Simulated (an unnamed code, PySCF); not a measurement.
Species: sum formula Si2H3F2, net charge 0, doublet state. It need not be the lowest isomer of its formula. SMILES: F[SiH][SiH2]F
Structure (B3LYP-D3(BJ)/def2-TZVP (unnamed code) minimum search):
```
Si
F 1 1.6113
H 1 1.4791 2 108.69
H 1 1.4825 3 109.67 2 -117.19
Si 1 2.3614 3 109.93 4 -126.58
F 5 1.6185 1 108.38 3 53.18
H 5 1.4902 6 106.69 1 -123.99
```
Charge 0, spin multiplicity 2.


Property: enthalpy of formation at 298 K (from the atomisation energy, B3LYP-D3(BJ)/def2-TZVP harmonic zero-point and thermal terms from PySCF, and the atoms' enthalpies of formation in the G2/97 table, which holds older values for B and Si; no spin-orbit terms, and no core term in the frozen-core levels), in kcal/mol. Correlated levels leave the core frozen unless marked. UHF or UKS for open shells. Spin-orbit coupling is left out. Non-relativistic. The coupled-cluster limit lacks core correlation, which all-electron functionals hold. Basis-set limits of correlation are two-point, X^-3; Hartree-Fock from the larger set. [CCSD(T)-MP2]/basis is that difference in the basis named.

```json
[
 {"level": "HF/cc-pV(D+d)Z", "program": "unnamed code", "enthalpy of formation at 298 K (kcal/mol)": "31.2"},
 {"level": "PBE0-D4/def2-TZVP", "program": "unnamed code + dftd4", "enthalpy of formation at 298 K (kcal/mol)": "-118.5"},
 {"level": "r2SCAN0-D4/def2-TZVPD", "program": "unnamed code + dftd4", "enthalpy of formation at 298 K (kcal/mol)": "-118.5"},
 {"level": "RI-MP2/CBS(aug-cc-pV(T+d)Z,aug-cc-pV(Q+d)Z)", "program": "unnamed code", "enthalpy of formation at 298 K (kcal/mol)": "-141.7"},
 {"level": "CCSD/6-31G", "program": "unnamed code", "enthalpy of formation at 298 K (kcal/mol)": "22.9"},
 {"level": "CCSD(T)/cc-pV(D+d)Z", "program": "unnamed code", "enthalpy of formation at 298 K (kcal/mol)": "-66.5"},
 {"level": "CCSD(T)/cc-pwCVTZ", "program": "unnamed code", "enthalpy of formation at 298 K (kcal/mol)": "-111.6"},
 {"level": "RI-MP2/CBS(aug-cc-pV(T+d)Z,aug-cc-pV(Q+d)Z)+[CCSD(T)-MP2]/aug-cc-pV(D+d)Z", "program": "unnamed code", "enthalpy of formation at 298 K (kcal/mol)": "-129.1"},
 {"level": "RI-MP2/CBS(cc-pV(T+d)Z,cc-pV(Q+d)Z)+[CCSD(T)-MP2]/cc-pV(D+d)Z", "program": "unnamed code", "enthalpy of formation at 298 K (kcal/mol)": "-129.6"},
 {"level": "CCSD(T)/CBS(aug-cc-pV(T+d)Z,aug-cc-pV(Q+d)Z)", "program": "unnamed code", "enthalpy of formation at 298 K (kcal/mol)": "-131.0"}
]
```
